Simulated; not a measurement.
# C₄H₈O: energies up the ladder

The task here is to estimate one member of a computed series from the others.

Method: the levels named in each step.

### The starting structure

Bond lengths: C1–C2 1.529 Å, C2–C3 1.530 Å, C2–C4 1.505 Å, C4–O5 1.198 Å, C1–H6 1.087 Å, C1–H7 1.087 Å, C1–H8 1.088 Å, C2–H9 1.094 Å, C3–H10 1.088 Å, C3–H11 1.087 Å, C3–H12 1.087 Å, C4–H13 1.109 Å. Angles (14 of 21 angles, heavy atoms first): C1–C2–C3 110.8°, C1–C2–C4 108.9°, C3–C2–C4 108.9°, C2–C4–O5 125.8°, C1–C2–H9 109.7°, C3–C2–H9 109.8°, C4–C2–H9 108.7°, C2–C1–H6 110.0°, C2–C1–H7 110.7°, C2–C1–H8 110.5°, C2–C3–H10 110.4°, C2–C3–H11 110.7°, C2–C3–H12 110.0°, C2–C4–H13 113.1°.

Coordinates:

```xyz
13

C     1.3692   -0.8891    0.6193
C     0.1770   -0.4667   -0.2403
C    -0.9942   -1.4341   -0.0577
C    -0.2611    0.9116    0.1768
O    -0.2843    1.8816   -0.5254
H     1.7121   -1.8763    0.3197
H     2.1926   -0.1881    0.5048
H     1.0870   -0.9248    1.6697
H     0.4727   -0.4373   -1.2933
H    -1.2949   -1.4741    0.9873
H    -1.8485   -1.1201   -0.6528
H    -0.7031   -2.4333   -0.3721
H    -0.5781    0.9658    1.2386
```

The first run:

The input, input.yaml:

```yaml
crystal:
  periodic: [false, false, false]
  atoms:
    - { symbol: C, position_ang: [1.37254505, -0.88775145, 0.60925776] }
    - { symbol: C, position_ang: [0.17444196, -0.46436603, -0.23460028] }
    - { symbol: C, position_ang: [-0.99204475, -1.4331652, -0.06841241] }
    - { symbol: C, position_ang: [-0.2647747, 0.9090028, 0.191919] }
    - { symbol: O, position_ang: [-0.28981813, 1.88281478, -0.50774029] }
    - { symbol: H, position_ang: [1.68481883, -1.89905356, 0.34242025] }
    - { symbol: H, position_ang: [2.22271001, -0.21930603, 0.46367227] }
    - { symbol: H, position_ang: [1.12019916, -0.88973024, 1.67335579] }
    - { symbol: H, position_ang: [0.46073428, -0.39822111, -1.28682531] }
    - { symbol: H, position_ang: [-1.33647386, -1.45613701, 0.96928841] }
    - { symbol: H, position_ang: [-1.83750982, -1.15595765, -0.70017658] }
    - { symbol: H, position_ang: [-0.68413857, -2.44552978, -0.33628396] }
    - { symbol: H, position_ang: [-0.58443946, 0.97253048, 1.25866535] }
basis:
  gaussian: { orbitals: def2-TZVPP }
hamiltonian:
  xc: pbe0
  dispersion: d4
phonons: {}
```

The run is started by

```sh
$ dft run input.yaml --threads 8 --pin off --max-ram 22528MiB --backend cpu --events-out ev --progress --plain --runs-dir out
```

Steps of the session up to this table: Frequencies, PBE0-D4/def2-TZVPP; Single point, PBE-D4/def2-TZVPP; Single point, r2SCAN-D4/def2-TZVPP; Single point, B3LYP-D4/def2-TZVPP; Single point, wB97M-V/def2-TZVPP; Single point, B2PLYP/def2-TZVPP; Single point, LDA/def2-TZVPP; Single point, PBE0-D4/def2-SVP; Single point, PBE-D4/def2-SVP; Single point, CCSD(T)/def2-TZVPP; Single point, MP2/def2-QZVPP; The cation of multiplicity 2 at the same geometry, PBE0-D4/def2-TZVPP; The cation of multiplicity 2 at the same geometry, PBE-D4/def2-TZVPP; The cation of multiplicity 2 at the same geometry, r2SCAN-D4/def2-TZVPP; The cation of multiplicity 2 at the same geometry, B3LYP-D4/def2-TZVPP; The cation of multiplicity 2 at the same geometry, wB97M-V/def2-TZVPP; The cation of multiplicity 2 at the same geometry, B2PLYP/def2-TZVPP.

One table of the session follows, with a row left open; its other results are not shown here.

It belongs to the step «Vertical ionisation energy». 

```
               level  vertical ionisation energy (eV)  from B2PLYP/def2-TZVPP (eV)
   PBE-D4/def2-TZVPP                            9.408                       -0.349
r2SCAN-D4/def2-TZVPP                            9.431                       -0.326
 B3LYP-D4/def2-TZVPP                            9.713                       -0.044
  wB97M-V/def2-TZVPP                                ?                            ?
   B2PLYP/def2-TZVPP                            9.757                       +0.000
```

Q: Estimate the row for wB97M-V/def2-TZVPP from the others.

As computed: vertical ionisation energy (eV): 9.754; from B2PLYP/def2-TZVPP (eV): -0.003. In the column «vertical ionisation energy (eV)» it lies between B3LYP-D4/def2-TZVPP (9.713) and B2PLYP/def2-TZVPP (9.757).

Cost: 17 of the runs behind this (inputs of 13 atoms) needed 3.1 s to 11 min of wall time each (median 14 s), on 8 threads of AMD EPYC (Zen 3). Among them: PBE-D4/def2-SVP single point, 3.1 s; LDA/def2-TZVPP single point, 4.7 s; B3LYP-D4/def2-TZVPP single point, 6.9 s; wB97M-V/def2-TZVPP single point, 13 s; MP2/def2-QZVPP single point, 70 s; PBE0-D4/def2-TZVPP vibrational analysis, 11 min. The times give a sense of scale, and aren't a controlled comparison. The hosts were shared, so the times are rough. The program was a development build.
